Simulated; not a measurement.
Method: the program with B3LYP-D3(BJ)/def2-TZVP. No frequencies were computed at this level; a stability line speaks of the orbitals, not of the geometry.

Input:
```yaml
crystal:
  periodic: [false, false, false]
  atoms:
    - { symbol: C, position_ang: [-0.689921, 0.109587, -0.185051] }
    - { symbol: C, position_ang: [0.638407, -0.098609, 0.171424] }
    - { symbol: N, position_ang: [1.267645, -1.189107, 0.238354] }
    - { symbol: H, position_ang: [-1.308548, -0.729725, -0.447377] }
    - { symbol: H, position_ang: [-1.113925, 1.096213, -0.204131] }
    - { symbol: H, position_ang: [1.206341, 0.811641, 0.42678] }
basis:
  gaussian: { orbitals: def2-tzvp }
hamiltonian:
  xc: b3lyp
  dispersion: d3bj
relax:
  max_steps: 150
magnetization:
  spin_polarized: true
  initial_magnetization: 2
```

Output:

```
Functional definition: B3LYP
647 factors; their error is unknown
mean field evaluation 1: about -3606.5756 eV, gradient 3.1e1 eV
mean field evaluation 2: about -3606.5736 eV, gradient 3.0e1 eV
mean field evaluation 4: about -3611.1031 eV, gradient 2.1e0 eV
mean field evaluation 8: about -3611.1242 eV, gradient 1.2e-1 eV
mean field evaluation 16: about -3611.1190 eV, gradient 9.3e-5 eV
mean field -3611.11898494 eV, -132.7061749923 hartree, gradient 9.3e-6 eV, S^2 2.036961; 0 other end points of the search recorded, 0 dependent functions left out
reference -3611.11918425 eV, -132.7061823168 hartree; 12, 10 occupied and 99, 101 virtual orbitals, 647 factors
relax step   1: F+E_penalty+E_count = -3611.25821734 eV  Δ(F+E_penalty+E_count) = +0.000e0 eV  max|allowed force component| = 1.694e0 eV/Å  Δτ_max = 0.0000 Å  (32 SCF iters, accepted)
these checks for a lower state are left out or cut short: starts, cluster_reference, orbital_swaps, neighbouring_geometries, increment
647 factors; their error is unknown
mean field -3611.14564597 eV, -132.7071547671 hartree, gradient 1.3e-5 eV, S^2 2.039298; 0 other end points of the search recorded, 0 dependent functions left out
reference -3611.14584522 eV, -132.7071620892 hartree; 12, 10 occupied and 99, 101 virtual orbitals, 647 factors
relax step   2: F+E_penalty+E_count = -3611.28459267 eV  Δ(F+E_penalty+E_count) = -2.638e-2 eV  max|allowed force component| = 8.672e-1 eV/Å  Δτ_max = 0.0148 Å  (35 SCF iters, accepted)
these checks for a lower state are left out or cut short: starts, cluster_reference, orbital_swaps, neighbouring_geometries, increment
647 factors; their error is unknown
mean field evaluation 32: about -3611.1546 eV, gradient 2.0e-5 eV
mean field -3611.15460748 eV, -132.7074840963 hartree, gradient 2.0e-5 eV, S^2 2.040937; 0 other end points of the search recorded, 0 dependent functions left out
reference -3611.15480631 eV, -132.7074914031 hartree; 12, 10 occupied and 99, 101 virtual orbitals, 647 factors
relax step   3: F+E_penalty+E_count = -3611.29352507 eV  Δ(F+E_penalty+E_count) = -8.932e-3 eV  max|allowed force component| = 1.211e-1 eV/Å  Δτ_max = 0.0154 Å  (35 SCF iters, accepted)
these checks for a lower state are left out or cut short: starts, cluster_reference, orbital_swaps, neighbouring_geometries, increment
647 factors; their error is unknown
mean field -3611.15543171 eV, -132.7075143864 hartree, gradient 9.4e-6 eV, S^2 2.040935; 0 other end points of the search recorded, 0 dependent functions left out
reference -3611.15563035 eV, -132.7075216863 hartree; 12, 10 occupied and 99, 101 virtual orbitals, 647 factors
relax step   4: F+E_penalty+E_count = -3611.29452494 eV  Δ(F+E_penalty+E_count) = -9.999e-4 eV  max|allowed force component| = 5.173e-2 eV/Å  Δτ_max = 0.0160 Å  (36 SCF iters, accepted)
these checks for a lower state are left out or cut short: starts, cluster_reference, orbital_swaps, neighbouring_geometries, increment
647 factors; their error is unknown
mean field -3611.15556522 eV, -132.7075192927 hartree, gradient 7.9e-6 eV, S^2 2.040887; 0 other end points of the search recorded, 0 dependent functions left out
reference -3611.15576381 eV, -132.7075265906 hartree; 12, 10 occupied and 99, 101 virtual orbitals, 647 factors
relax step   5: F+E_penalty+E_count = -3611.29464758 eV  Δ(F+E_penalty+E_count) = -1.226e-4 eV  max|allowed force component| = 9.645e-3 eV/Å  Δτ_max = 0.0029 Å  (37 SCF iters, accepted)
647 factors; their error is unknown
mean field evaluation 64: about -3611.1553 eV, gradient 2.8e-1 eV
mean field -3611.15556522 eV, -132.7075192927 hartree, gradient 7.7e-6 eV, S^2 2.040887; 1 other end points of the search recorded, 0 dependent functions left out
reference -3611.15576381 eV, -132.7075265906 hartree; 12, 10 occupied and 99, 101 virtual orbitals, 647 factors
Total energy: -3611.29484616 eV, -132.7126377728 hartree
Atom 0 at    -0.691883     0.107386    -0.185804 Å, force     0.003055     0.009645     0.001787 eV/Å
Atom 1 at     0.644132    -0.066865     0.176392 Å, force    -0.006428    -0.002206    -0.002015 eV/Å
Atom 2 at     1.245363    -1.208838     0.229978 Å, force     0.002718    -0.000460     0.000693 eV/Å
Atom 3 at    -1.303209    -0.744533    -0.447422 Å, force    -0.001477    -0.005162    -0.000899 eV/Å
Atom 4 at    -1.131397     1.093896    -0.209351 Å, force    -0.003765    -0.001465    -0.001228 eV/Å
Atom 5 at     1.236993     0.818955     0.436205 Å, force     0.005897    -0.000353     0.001662 eV/Å
Dipole moment:    -0.306662     0.445369    -0.041439 e Å
```

Cost: around 10 core-seconds (rough).
